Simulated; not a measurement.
How the band gap of antifluorite Na₂Se moves with the method

No measured value is used here.

```json
[
 {"level (code)": "LDA+SOC", "value (eV)": "1.70 (direct)", "cell (Å³/atom)": "26.47"},
 {"level (code)": "PBE", "value (eV)": "2.04 (direct)", "cell (Å³/atom)": "26.47"},
 {"level (code)": "rVV10", "value (eV)": "1.82", "cell (Å³/atom)": "26.34"},
 {"level (code)": "r²SCAN+SOC", "value (eV)": "2.50 (direct)", "cell (Å³/atom)": "26.47"},
 {"level (code)": "HSE06", "value (eV)": "2.94 (direct)", "cell (Å³/atom)": "26.47"},
 {"level (code)": "G0W0@PBEsol", "value (eV)": "3.59 ± 0.002 (direct)", "cell (Å³/atom)": "26.47"}
]
```

Computed values are for a static lattice. Spin–orbit coupling is included only where a level's name says +SOC; with heavier elements it mostly lowers gaps and can invert bands.  A ± on a computed value is a rough bar: the spread of its extrapolation, a floor set from checks against published values, or a statistical error. rVV10: the gap is read on the k mesh or supercell of the run alone and can be too large. Values are at the measured cell; rVV10 at the level's own relaxed cell. Cutoffs and k meshes differ between the levels. The program's density-functional and Hartree–Fock values are scalar-relativistic unless marked +SOC, with PAW data made under PBE.

The program is an electronic-structure code.
